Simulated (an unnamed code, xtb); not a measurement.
One start relaxed at several levels (xtb for GFN2-xTB, else the unnamed code in def2-TZVP; correlated levels with the program's default frozen cores; the unnamed code runs unrestricted): HO2 (intended: SMILES [O]O), bond O1-O2 stretched by 0.9 A.

```xyz
3

O     -0.5087    -0.1780     0.4496
O      0.3604     1.0353    -1.1711
H      0.1483    -0.8572     0.7215
```
Charge 0, spin multiplicity 2.

Bonds are judged by distance (1.2 times the sum of covalent radii, 1.32 for bridging hydrogen, 1.5 where pieces are held stiffly; atoms across a flat four-ring of two O, N, S or halogen bridges, and doubly bridged s-block atoms, are not joined).

The multiplicity alone is fixed; the levels may sit in different spatial states.

```json
[
 {"level": "GFN2-xTB", "first stationary point": "minimum", "lowering from it (kcal/mol)": "0.0", "final structure": "same bonds", "point group": "Cs", "O–O bonds (Å)": "1.302", "O–H bonds (Å)": "0.984", "lowest mode (cm⁻¹)": "1281", "rough cost (core-s, shared machine)": "-"},
 {"level": "HF", "first stationary point": "minimum of the loosely bound pieces", "lowering from it (kcal/mol)": "0.0", "final structure": "complex of HO + O (closest contact O···H 2.4 Å)", "point group": "C∞v", "O–O bonds (Å)": "-", "O–H bonds (Å)": "0.954", "lowest mode (cm⁻¹)": "86", "rough cost (core-s, shared machine)": "10"},
 {"level": "MP2", "first stationary point": "minimum", "lowering from it (kcal/mol)": "0.0", "final structure": "same bonds", "point group": "Cs", "O–O bonds (Å)": "1.310", "O–H bonds (Å)": "0.977", "lowest mode (cm⁻¹)": "1233", "rough cost (core-s, shared machine)": "10"},
 {"level": "CCSD(T)", "first stationary point": "minimum", "lowering from it (kcal/mol)": "0.0", "final structure": "same bonds", "point group": "Cs", "O–O bonds (Å)": "?", "O–H bonds (Å)": "0.977", "lowest mode (cm⁻¹)": "?", "rough cost (core-s, shared machine)": "300"}
]
```

Estimate the withheld CCSD(T) entries.


- CCSD(T), O–O bonds (Å): 1.334
- CCSD(T), lowest mode (cm⁻¹): 1134

GFN2-xTB: This xTB method has no spin polarisation; the multiplicity only sets the occupations.
HF: Another start of this set ends 2.65 kcal/mol lower at this level (the intended structure, SMILES [O]O; Cs).
HF: <S²> is 1.77 against 0.75 for a pure state, so the energy is that of a mixture of spin states.
HF: Which piece holds the spin is not read from the run.
HF: Distances between the pieces and their soft modes are only loosely converged.
MP2, CCSD(T): At the end point <S²> of the reference = 0.76.
